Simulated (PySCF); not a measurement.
Structure problem from calculated spectra and properties.

Formula: C5H5N.

| Quantity | Value |
| --- | --- |
| Dipole | 2.29 D [wB97X-D/def2-SVPD] |
| XPS | C1s 290.7 (×2), C1s 291.0, C1s 291.3 (×2), N1s 404.6 eV [ΔSCF SCAN, pcX-2 on the ionised atom, pcseg-1 elsewhere, spin-free X2C] |
| UV, first state | lowest singlet excitation: 5.01 eV (247 nm, f = 0.004) [TDDFT wB97X-D/def2-SVPD] |
| 13C NMR | chemical shifts (computed TMS as zero) by class: 156.1 (2 C), 140.8 (1 C), 128.5 (2 C) ppm [GIAO PBE0/pcSseg-1] |
| Valence photoelectron | vertical ionisation energy: 9.58 eV [ΔSCF wB97X-D/def2-SVPD] |
| Rotational structure | rotational constants A, B, C: 6.052, 5.836, 2.971 GHz [PBE0-D3(BJ)/def2-SVP] |
| NMR, other nuclei | isotropic shieldings of nuclei other than C and H, by class: -98 (1 N) ppm [GIAO PBE0/pcSseg-1] |
| Polarisability | 61.9 au [wB97X-D/def2-SVPD] |
| Triplet | lowest triplet excitation (Tamm–Dancoff): 4.35 eV [TDA wB97X-D/def2-SVPD] |

Electronic properties: PySCF, gas phase, density fitting. Levels stand in brackets. Geometry: PBE0-D3(BJ)/def2-SVP; no solvent, vibrations or thermal averaging. NMR classes are plain means over equivalent atoms (diastereotopic ones count apart unless rotation or inversion swaps them), as if these changed places fast.

Question: Give a SMILES that accounts for the data.

Answer: Numbering: `[cH:1]1[cH:2][cH:3][n:4][cH:5][cH:6]1`. Its formula, C5H5N, gives 4 degrees of unsaturation: 1 ring and 3 π bonds in the structure found (Kekulé form). 5 carbons fall into 3 classes; from least to most shielded: aromatic CH next to a ring nitrogen [C3/C5] (156.1 ppm, 2 C), aromatic CH carbon [C1] (140.8 ppm), aromatic CH carbon [C2/C6] (128.5 ppm, 2 C). The other shieldings belong to: -98 ppm, pyridine-type nitrogen [N4]. The core levels belong to: C1s 290.7 eV, aromatic CH carbon [C2/C6]; C1s 291.0 eV, aromatic CH carbon [C1]; C1s 291.3 eV, aromatic CH next to a ring nitrogen [C3/C5]; N1s 404.6 eV, pyridine-type nitrogen [N4]. The hole state at 291.0 eV has ⟨S²⟩ = 0.84 against 0.75, so that value is less sure. The hole state at 291.3 eV has ⟨S²⟩ = 0.83 against 0.75, so that value is less sure. The first electron is taken from the HOMO, whose largest Löwdin shares are 0.59 on the pyridine-type nitrogen and 0.11 on each of 2 atoms of one kind (aromatic CH next to a ring nitrogen). The optimised geometry has point group C2v and is an asymmetric top. Structure: `c1ccncc1`. Computed isomers that give other values at the same levels: `N#C[C@]12C[C@H]1C2` (rotational constant A: 8.901 GHz; this holds for the one conformer computed); `C#CC#CCN` (rotational constant A: 25.748 GHz; this holds for the one conformer computed); `[H]/N=C/C=C\C#C` (13C chemical shifts (computed TMS as zero) by class: 174.0 (1 C), 154.8 (1 C), 126.0 (1 C), 98.1 (1 C), 81.8 (1 C) ppm). The assignments are read from this structure; whether some other isomer fits the data as well wasn't checked.

Time and hardware: 7 timed runs behind this (inputs of 11 atoms) needed 8.5 to 95 s of wall time each (median 24 s), on one thread of Intel Xeon Platinum 8488C (where recorded). For example: PBE0/pcSseg-1 NMR shielding (2 runs), 8.5 to 14 s each; PBE0-D3(BJ)/def2-SVP geometry optimisation (3 runs), 15 to 36 s each; TDDFT wB97X-D/def2-SVPD, 95 s. The times give a sense of scale, and aren't a controlled comparison. Some hosts were shared with other jobs.
